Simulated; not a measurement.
## Relaxing ReS

Level of theory: DFT PBE, scalar-relativistic, plane waves, PAW. Cutoff 420 eV, Γ-centred k mesh, Gaussian smearing, no spin polarisation in the final step.

This is the end of a relaxation of cell and atoms.

```xyz
2
Lattice="2.9745 0.0000 0.0000 0.0000 2.9745 0.0000 0.0000 0.0000 2.9745" Properties=species:S:1:pos:R:3 pbc="T T T"
Re    0.0000    0.0000    0.0000
S     1.4873    1.4873    1.4873
```

The zero of energy is the elements' standard structures at the same level; no fitted shifts are applied.

Q: What space group does it have?

A: Pm-3m (No. 221). Conventional cell: a = 2.975 Å. Around Re lie 8 S at 2.58 Å and 6 Re at 2.97 Å; S has 8 Re at 2.58 Å and 6 S at 2.97 Å.

Q: How far does it lie from the elements in energy?

A: 0.45 eV/atom.

Q: Is it a metal?

A: Yes, bands cross the Fermi level on the 18×18×18 mesh.

The final run used a 18×18×18 mesh on its 2-atom cell and 0.10 eV smearing. For metals, differences of a few meV/atom aren't resolved. Spin–orbit coupling is left out. The cell came from a trial start, so ReS may not exist in this structure.

Cost: 3 runs of about 1 core-minutes in all, on Intel Xeon Platinum 8375C (Ice Lake) (shared hosts).